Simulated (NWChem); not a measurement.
# the pair C2H2···C2H3F, step by step

We compute a single-point energy (singlet C4H5F, BLYP-D3(0)/def2-SVP), then a single-point energy (singlet C2H2, BLYP-D3(0)/def2-SVP), then a single-point energy (singlet C2H3F, BLYP-D3(0)/def2-SVP), then a single-point energy (singlet C2H2, BLYP-D3(0)/def2-SVP), then a single-point energy (singlet C2H3F, BLYP-D3(0)/def2-SVP) of C4H5F and its partners. 

The results are computed with NWChem 7.3.0.

## (1) Starting point

C4H5F has 10 atoms, charge 0, and is taken as a singlet. The two molecules were placed rigidly side by side, at 0.85 times their contact distance; the pair isn't optimised.

Bond lengths: C1–C2 1.197 Å, C5–C6 1.316 Å, C6–F7 1.336 Å, C1–H3 1.065 Å, C2–H4 1.065 Å, C5–H8 1.082 Å, C5–H9 1.081 Å, C6–H10 1.084 Å. Angles: C5–C6–F7 122.3°, C1–C2–H4 180.0°, C2–C1–H3 180.0°, C5–C6–H10 125.7°, F7–C6–H10 112.0°, C6–C5–H8 121.6°, C6–C5–H9 119.2°, H8–C5–H9 119.2°.

## (2) A single-point energy at BLYP-D3(0)/def2-SVP (run 1)

File sp.nw:

```
echo
start sp
title "C4H5F BLYP"
memory stack 880 mb heap 220 mb global 1100 mb
geometry units angstroms noautosym nocenter noautoz
  C      0.155500    -0.542100     0.200400
  C     -0.155500     0.542100    -0.200400
  H      0.432200    -1.506500     0.556900
  H     -0.432200     1.506500    -0.556900
  C      2.345650     1.382260     1.129490
  C      3.025340     1.661540     2.221790
  F      4.028690     0.892950     2.655400
  H      2.571340     0.510410     0.529240
  H      1.543060     2.039000     0.824610
  H      2.856940     2.513500     2.871090
end
basis spherical bse
  C library def2-SVP
  H library def2-SVP
  F library def2-SVP
end
dft
  xc becke88 lyp
  disp vdw 3
  grid fine
  convergence energy 1e-08
  maxiter 100
  mulliken
  noprint "final vectors analysis"
end
task dft energy
```

The run is started by

```sh
$ nwchem sp.nw > sp.out
```

Output:

```text
[...]
          Wavefunction type:  closed shell.
          No. of atoms     :    10
          No. of electrons :    38
[...]
          Charge           :     0
          Spin multiplicity:     1
[...]
          AO basis - number of functions:    95
[...]
              XC Information
              --------------
                    Becke 1988 Exchange Functional  1.000
              Lee-Yang-Parr Correlation Functional  1.000
[...]
 d= 0,ls=0.0,diis     1   -254.7934384901 -3.93D+02  1.47D-02  6.92D-01     1.3
[...]
 d= 0,ls=0.0,diis    11   -254.8745097576 -3.50D-09  7.85D-07  1.18D-08    11.6
         Total DFT energy =     -254.874509757594
      One electron energy =     -620.507902194325
           Coulomb energy =      261.331687439673
    Exchange-Corr. energy =      -33.814556918405
 Nuclear repulsion energy =      138.121789515720
    Dispersion correction =       -0.005527600257
[...]
      Total Density - Mulliken Population Analysis
     ---------------------------------------------
    Atom       Charge   Shell Charges
 -----------   ------   -------------------------------------------------------
    1 C    6     5.99   1.99  0.91  0.51  2.05  0.52  0.02
    2 C    6     5.98   1.99  0.90  0.49  2.05  0.53  0.02
    3 H    1     1.01   0.75  0.24  0.03
    4 H    1     1.01   0.75  0.24  0.03
    5 C    6     5.99   1.98  0.90  0.20  2.12  0.76  0.02
    6 C    6     5.85   1.99  0.92  0.19  2.03  0.65  0.07
    7 F    9     9.17   1.99  1.14  0.76  3.36  1.91  0.01
    8 H    1     0.99   0.74  0.22  0.02
    9 H    1     1.00   0.75  0.22  0.02
   10 H    1     1.02   0.76  0.24  0.02
[...]
```

Run time: 12 s. Hardware: 1 thread of Intel Xeon 6975P-C (Granite Rapids), shared host; peak memory 0.12 GiB.

## (3) C2H2: a single-point energy at BLYP-D3(0)/def2-SVP (run 2)

File job.nw:

```
start job
title "C2H2 BLYP"
memory total 2200 mb

geometry units au noautosym nocenter noautoz
C      0.29385241    -1.02442053     0.37870112
C     -0.29385241     1.02442053    -0.37870112
H      0.81673963    -2.84687241     1.05238848
H     -0.81673963     2.84687241    -1.05238848
end

basis "ao basis" spherical bse
* library def2-SVP
end

dft
xc becke88 lyp
disp vdw 3
grid fine
convergence energy 1e-08
iterations 100
mulliken
noprint "final vectors analysis"
end

task dft
```

The run is started by

```sh
$ nwchem job.nw > job.out
```

Output:

```text
[...]
          Wavefunction type:  closed shell.
          No. of atoms     :     4
          No. of electrons :    14
[...]
          Charge           :     0
          Spin multiplicity:     1
[...]
          AO basis - number of functions:    38
[...]
              XC Information
              --------------
                    Becke 1988 Exchange Functional  1.000
              Lee-Yang-Parr Correlation Functional  1.000
[...]
 d= 0,ls=0.0,diis     1    -77.2132916801 -1.02D+02  1.51D-02  2.10D-01     0.2
[...]
 d= 0,ls=0.0,diis     7    -77.2377313878 -1.89D-10  1.51D-07  1.90D-11     0.9
         Total DFT energy =      -77.237731387811
      One electron energy =     -152.005336169272
           Coulomb energy =       61.381820969238
    Exchange-Corr. energy =      -11.459259053848
 Nuclear repulsion energy =       24.845404823088
    Dispersion correction =       -0.000361957017
[...]
      Total Density - Mulliken Population Analysis
     ---------------------------------------------
    Atom       Charge   Shell Charges
 -----------   ------   -------------------------------------------------------
    1 C    6     5.99   1.99  0.90  0.49  2.05  0.54  0.02
    2 C    6     5.99   1.99  0.90  0.49  2.05  0.54  0.02
    3 H    1     1.01   0.75  0.24  0.03
    4 H    1     1.01   0.75  0.24  0.03
[...]
```

Wall time 1.4 s (1 thread of Intel Xeon 6975P-C (Granite Rapids), shared host); peak memory 0.11 GiB.

## (4) C2H3F: a single-point energy at BLYP-D3(0)/def2-SVP (run 3)

File c2h3f.nw:

```
start c2h3f
title "C2H3F"
memory 2200 mb
charge 0
geometry noautosym nocenter noautoz
   C     2.345650    1.382260    1.129490
   C     3.025340    1.661540    2.221790
   F     4.028690    0.892950    2.655400
   H     2.571340    0.510410    0.529240
   H     1.543060    2.039000    0.824610
   H     2.856940    2.513500    2.871090
end
basis spherical bse
   C library def2-SVP
   F library def2-SVP
   H library def2-SVP
end
dft
   xc becke88 lyp
   disp vdw 3
   grid fine
   convergence energy 1e-08
   maxiter 100
   mulliken
   print low
end
task dft energy
```

The run is started by

```sh
$ nwchem c2h3f.nw > c2h3f.out
```

Output:

```text
[...]
 d= 0,ls=0.0,diis     1   -177.5854056681 -2.45D+02  2.14D-02  4.77D-01     0.4
[...]
 d= 0,ls=0.0,diis    11   -177.6413722762 -1.03D-09  1.35D-07  7.66D-11     3.7
         Total DFT energy =     -177.641372276183
      One electron energy =     -377.435229087815
           Coulomb energy =      154.342740463049
    Exchange-Corr. energy =      -22.340504979631
 Nuclear repulsion energy =       67.793287559875
    Dispersion correction =       -0.001666231661
[...]
      Total Density - Mulliken Population Analysis
     ---------------------------------------------
    Atom       Charge   Shell Charges
 -----------   ------   -------------------------------------------------------
    1 C    6     6.01   1.98  0.90  0.19  2.13  0.79  0.02
    2 C    6     5.84   1.99  0.92  0.19  2.02  0.64  0.07
    3 F    9     9.16   1.99  1.14  0.76  3.36  1.91  0.01
    4 H    1     0.99   0.74  0.22  0.02
    5 H    1     0.99   0.75  0.22  0.02
    6 H    1     1.01   0.76  0.23  0.02
[...]
```

Run time: 4.5 s. Hardware: 1 thread of Intel Xeon 6975P-C (Granite Rapids), shared host; peak memory 0.12 GiB.

## (5) C2H2 among ghost functions: a single-point energy at BLYP-D3(0)/def2-SVP (with ghost functions) (run 4)

File c2h2.nw:

```
start c2h2
title "C2H2"
memory total 2200 mb

geometry noautosym nocenter noautoz
  C      0.155500    -0.542100     0.200400
  C     -0.155500     0.542100    -0.200400
  H      0.432200    -1.506500     0.556900
  H     -0.432200     1.506500    -0.556900
  bqC      2.345650     1.382260     1.129490
  bqC      3.025340     1.661540     2.221790
  bqF      4.028690     0.892950     2.655400
  bqH      2.571340     0.510410     0.529240
  bqH      1.543060     2.039000     0.824610
  bqH      2.856940     2.513500     2.871090
end

basis spherical bse
  C library def2-SVP
  H library def2-SVP
  bqC library C def2-SVP
  bqF library F def2-SVP
  bqH library H def2-SVP
end

dft
  xc becke88 lyp
  disp vdw 3
  grid fine
  convergence energy 1e-08
  maxiter 100
  mulliken
  print low
end

task dft energy
```

The run is started by

```sh
$ nwchem c2h2.nw > c2h2.out
```

Output:

```text
[...]
 d= 0,ls=0.0,diis     1    -77.2139855801 -1.02D+02  6.28D-03  2.12D-01     1.1
[...]
 d= 0,ls=0.0,diis     8    -77.2386743147 -1.50D-10  2.54D-08  7.56D-12     8.0
         Total DFT energy =      -77.238674314666
      One electron energy =     -151.982164415730
           Coulomb energy =       61.354709737529
    Exchange-Corr. energy =      -11.456264290538
 Nuclear repulsion energy =       24.845406610968
    Dispersion correction =       -0.000361956895
[...]
      Total Density - Mulliken Population Analysis
     ---------------------------------------------
    Atom       Charge   Shell Charges
 -----------   ------   -------------------------------------------------------
    1 C    6     5.99   1.99  0.91  0.50  2.05  0.53  0.02
    2 C    6     5.96   1.99  0.91  0.49  2.05  0.52  0.02
    3 H    1     1.02   0.75  0.24  0.03
    4 H    1     1.01   0.75  0.24  0.03
    5 X    0    -0.01   0.00  0.00 -0.01 -0.00 -0.00 -0.00
    6 X    0     0.00   0.00 -0.00  0.00 -0.00  0.00  0.00
    7 X    0    -0.00  -0.00  0.00 -0.00  0.00 -0.00 -0.00
    8 X    0     0.02  -0.00  0.02 -0.00
    9 X    0     0.02  -0.00  0.02 -0.00
   10 X    0    -0.00  -0.00 -0.00 -0.00
[...]
```

It took 8.7 s on 1 thread of Intel Xeon 6975P-C (Granite Rapids), shared host; peak memory 0.12 GiB.

## (6) C2H3F among ghost functions: the energy at BLYP-D3(0)/def2-SVP (with ghost functions) (run 5)

File c2h3f.nw:

```
start c2h3f
memory stack 880 mb heap 220 mb global 1100 mb
charge 0
geometry units angstrom noautosym nocenter noautoz
 C     2.345650    1.382260    1.129490
 C     3.025340    1.661540    2.221790
 F     4.028690    0.892950    2.655400
 H     2.571340    0.510410    0.529240
 H     1.543060    2.039000    0.824610
 H     2.856940    2.513500    2.871090
 bqC      0.155500    -0.542100     0.200400
 bqC     -0.155500     0.542100    -0.200400
 bqH      0.432200    -1.506500     0.556900
 bqH     -0.432200     1.506500    -0.556900
end
basis spherical bse
 C library def2-SVP
 F library def2-SVP
 H library def2-SVP
 bqC library C def2-SVP
 bqH library H def2-SVP
end
dft
 xc becke88 lyp
 disp vdw 3
 grid fine
 convergence energy 1e-08
 iterations 100
 mulliken
 print low
end
task dft
```

The run is started by

```sh
$ nwchem c2h3f.nw > c2h3f.out
```

Output:

```text
[...]
 d= 0,ls=0.0,diis     1   -177.5857891243 -2.45D+02  1.31D-02  4.79D-01     1.2
[...]
 d= 0,ls=0.0,diis    11   -177.6418893434 -1.09D-09  8.18D-08  6.77D-11    11.1
         Total DFT energy =     -177.641889343416
      One electron energy =     -377.420365402222
           Coulomb energy =      154.326123014894
    Exchange-Corr. energy =      -22.339268284304
 Nuclear repulsion energy =       67.793287559875
    Dispersion correction =       -0.001666231661
[...]
      Total Density - Mulliken Population Analysis
     ---------------------------------------------
    Atom       Charge   Shell Charges
 -----------   ------   -------------------------------------------------------
    1 C    6     6.02   1.98  0.90  0.21  2.13  0.77  0.02
    2 C    6     5.84   1.99  0.92  0.19  2.02  0.64  0.07
    3 F    9     9.16   1.99  1.14  0.76  3.36  1.91  0.01
    4 H    1     0.98   0.74  0.21  0.02
    5 H    1     0.98   0.75  0.21  0.02
    6 H    1     1.01   0.76  0.23  0.02
    7 X    0     0.00   0.00 -0.00  0.00 -0.00  0.00 -0.00
    8 X    0     0.01   0.00 -0.00  0.01 -0.00  0.00 -0.00
    9 X    0     0.00  -0.00  0.00 -0.00
   10 X    0     0.00  -0.00  0.00 -0.00
[...]
```

It took 12 s on 1 thread of Intel Xeon 6975P-C (Granite Rapids), shared host; peak memory 0.12 GiB.

## (7) Results

```
                                                                                                                 quantity          value
                                                                                 run 1, BLYP-D3(0)/def2-SVP: total energy  -254.87451 Eh
                                                                                run 1, BLYP-D3(0)/def2-SVP: dipole moment         1.19 D
                                                                            run 1, BLYP-D3(0)/def2-SVP: dispersion energy  -14.51 kJ/mol
                                                                                                       C2H2: total energy   -77.23773 Eh
                                                                                                      C2H2: dipole moment         0.00 D
                                                                                                  C2H2: dispersion energy   -0.95 kJ/mol
                                                                                                      C2H3F: total energy  -177.64137 Eh
                                                                                                 C2H3F: dispersion energy   -4.37 kJ/mol
                                                                                 C2H2 among ghost functions: total energy   -77.23867 Eh
                                                                            C2H2 among ghost functions: dispersion energy   -0.95 kJ/mol
                                                                                C2H3F among ghost functions: total energy  -177.64189 Eh
                                                                           C2H3F among ghost functions: dispersion energy   -4.37 kJ/mol
              interaction energy of the rigid parts C2H2 and C2H3F (parts in their own basis; closest atoms 2.47 Å apart)       0.125 eV
interaction energy of the rigid parts C2H2 and C2H3F (parts in the whole basis, counterpoise; closest atoms 2.47 Å apart)       0.165 eV
```

**Reading.** The interaction energy of the rigid parts C2H2 and C2H3F (parts in their own basis; closest atoms 2.47 Å apart) is 0.13 eV (2.9 kcal/mol): the parts repel at this shape. Without counterpoise this holds the superposition error of the basis. The interaction energy of the rigid parts C2H2 and C2H3F (parts in the whole basis, counterpoise; closest atoms 2.47 Å apart) is 0.16 eV (15.9 kJ/mol): the parts repel at this shape. The basis-set superposition error is 3.8 kJ/mol. Mulliken charges (run 1, BLYP-D3(0)/def2-SVP) run from -0.17 on F7 to +0.15 on C6. Mulliken charges (C2H3F) run from -0.16 on F3 to +0.16 on C2.
